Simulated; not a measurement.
A run for the program: R-CCSD(T)/aug-cc-pVTZ on CH2O (SMILES C=O).

Input:
```yaml
crystal:
  periodic: [false, false, false]
  atoms:
    - {symbol: C, position_ang: [-0.13199153, 0.18892862, 3.48338115]}
    - {symbol: O, position_ang: [0.76032497, -0.52531378, 3.84807152]}
    - {symbol: H, position_ang: [0.02507181, 1.26036483, 3.25606427]}
    - {symbol: H, position_ang: [-1.16766871, -0.17898070, 3.35553922]}
basis:
  gaussian:
    orbitals: aug-cc-pVTZ
magnetization: {spin_polarized: false}
correlation: {method: ccsd_t, electrons: outside_noble_gas}
scf: {lower_state_search: off}
```

Program output:

```
WARN dft: RAYON_NUM_THREADS=2 ignored (pool sized by the plan → 2); use --threads N
Functional definition: HF
these checks for a lower state are left out or cut short: stability, starts, cluster_reference, orbital_swaps, neighbouring_geometries, increment
integrals: 0.28 GiB planned
805 factors; integrals over basis functions are off by at most 9.6e-4 eV
mean field: 0.23 GiB planned
mean field evaluation 1: about -3097.7733 eV, gradient 3.2e1 eV
mean field evaluation 2: about -3097.7735 eV, gradient 3.2e1 eV
mean field evaluation 4: about -3099.7364 eV, gradient 2.3e0 eV
mean field evaluation 8: about -3099.7627 eV, gradient 1.4e-1 eV
mean field -3099.76276053 eV, -113.9141803548 hartree, gradient 1.2e-6 eV, S^2 0.000000; 0 other end points of the search recorded, 0 dependent functions left out
2 core orbitals not correlated
reference -3099.76276053 eV, -113.9141803548 hartree; 6, 6 occupied and 130, 130 virtual orbitals, 805 factors
second order -10.93744458 eV of doubles, -0.00000000 eV of singles
coupled cluster: 0.74 GiB planned
cycle   1  -10.80378153 eV  change    1.3e-1 eV  update   8.3e-2
cycle   2  -11.11335822 eV  change   -3.1e-1 eV  update   2.7e-2
cycle   3  -11.19946693 eV  change   -8.6e-2 eV  update   1.4e-2
cycle   4  -11.18851376 eV  change    1.1e-2 eV  update   3.4e-3
cycle   5  -11.18881490 eV  change   -3.0e-4 eV  update   1.5e-3
cycle   6  -11.18963029 eV  change   -8.2e-4 eV  update   4.8e-4
cycle   7  -11.18946935 eV  change    1.6e-4 eV  update   1.8e-4
cycle   8  -11.18941777 eV  change    5.2e-5 eV  update   5.6e-5
cycle   9  -11.18943304 eV  change   -1.5e-5 eV  update   2.0e-5
cycle  10  -11.18943238 eV  change    6.6e-7 eV  update   5.5e-6
perturbative correction -0.47157913 eV, -0.0173302135 hartree
Total energy: -3111.42377204 eV, -114.3427146238 hartree
Checks for a lower state left out: stability, starts, cluster_reference, orbital_swaps, neighbouring_geometries, increment
```

The calculation finished and met its thresholds.

Cost: very roughly 11 core-seconds.
